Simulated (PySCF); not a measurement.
Molecule: SMILES C=C=C=CC, C$_{5}$H$_{6}$.

Bonds (- single, = double, # triple, : aromatic): C1=C2, C2=C3, C3=C4, C4-C5. C1 carries H6, H7; C4 carries H8; C5 carries H9, H10, H11.

Frames of a GFN2-xTB Langevin trajectory at 300 K; GIAO PBE0/pcSseg-1 shieldings in PySCF, gas phase, non-relativistic; equivalent atoms averaged within each frame.

Referencing at the same level of theory: ¹³C (186.93 ppm) and ¹H (31.72 ppm) vs TMS. The references are static minima.

**Question.** How do the shifts (ppm) fluctuate along the trajectory?

**Answer.** 
| time (fs) | C2 | C3 | C4 | C1 | C5 | H8 | H6/H7 | H9/H10/H11 |
| --- | --- | --- | --- | --- | --- | --- | --- | --- |
| optimised geometry | 185.3 | 177.6 | 118.4 | 97.1 | 24.2 | 6.01 | 5.42 | 2.12 |
| 250 | 187.5 | 176.8 | 116.8 | 99.5 | 25.3 | 5.93 | 5.33 | 2.51 |
| 425 | 181.0 | 182.5 | 124.2 | 97.1 | 27.6 | 6.18 | 5.94 | 2.54 |
| 625 | 192.6 | 188.4 | 113.0 | 106.6 | 22.7 | 5.67 | 6.09 | 2.39 |
| 800 | 192.9 | 177.3 | 119.5 | 98.7 | 22.6 | 6.21 | 5.39 | 1.93 |
| 1000 | 185.1 | 180.8 | 123.5 | 101.1 | 24.0 | 6.80 | 5.89 | 1.78 |
| mean of frames | 187.8 | 181.2 | 119.4 | 100.6 | 24.4 | 6.16 | 5.73 | 2.23 |
| standard deviation | 5.1 | 4.7 | 4.7 | 3.6 | 2.1 | 0.42 | 0.35 | 0.35 |

5 frames give an uncertainty of the mean of about the standard deviation over 2.2 at best, since frames this close in time may not be independent; classical motion lacks zero-point vibration, and the reference would need the same averaging.

Run times: 6 timed runs behind this (PBE0/pcSseg-1 NMR shielding; inputs of 11 atoms) took 5.5 to 18 s of wall time each (median 5.6 s), on one thread of Arm Neoverse V1 (where recorded). Some hosts were shared, so the times are rough.
